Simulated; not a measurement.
The C3–H7 bond of C3H6 (SMILES C=CC) is stretched (multiplicity 1, the rest rigid).
Geometry at rest (charge 0, multiplicity 1):
```xyz
9

C      1.246     0.071    -0.349
C      0.180    -0.146     0.412
C     -1.239     0.052    -0.016
H      1.150     0.419    -1.372
H      2.250    -0.092     0.020
H      0.327    -0.495     1.431
H     -1.743     0.782     0.624
H     -1.300     0.403    -1.047
H     -1.806    -0.880     0.064
```

Correlated levels freeze the cores.

The values were computed with an electronic-structure code.

Energies above the point at 1.094 Å (the B3LYP-D3(BJ) bond length), FIC-MRCISD+Q on CASSCF(2,2)/cc-pVDZ (kcal/mol): 7.26 at 0.985 Å; 2.79 at 1.203 Å; 105.87 at 3.501 Å.

Question: Take the last value as the depth D of a Morse curve D(1 − e^(−a(R − R₀)))², fit a and R₀ to the two near points, and test it at 1.477 and 1.914 Å.

Answer: 
With D = 105.9, both near points (counted from the curve's value at 1.094 Å) are met by a = 1.89 Å⁻¹ and R₀ = 1.108 Å, so k = 2Da² = 760 kcal/(mol Å²). The curve then gives 26.7 and 64.8 kcal/mol; the level itself gives 26.7 and 67.1, so Morse is off by 0.0 and -2.2.
